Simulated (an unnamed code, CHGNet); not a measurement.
For Se (R-3, No. 148), the machine-learned potential CHGNet-r²SCAN (trained on r²SCAN data) gives:

```
Item                   Result
-------------------  --------
lattice parameter a  11.601 Å
lattice parameter c   5.152 Å
```

### Question
What does r²SCAN-D4 (unnamed code, PAW) give for the same quantities?

### Answer

- lattice constant a: 11.286 Å (shrinks by 2.7 %)
- lattice parameter c: 4.537 Å (decreases by 12 %)

Changes are worked out from the printed values.

Unless a cell is named, each level is at its own relaxed cell (CHGNet-r²SCAN 33.36, r²SCAN-D4 27.81 Å³/atom).

The unnamed code's density-functional and Hartree–Fock values are scalar-relativistic unless marked +SOC, with PAW data made under PBE.
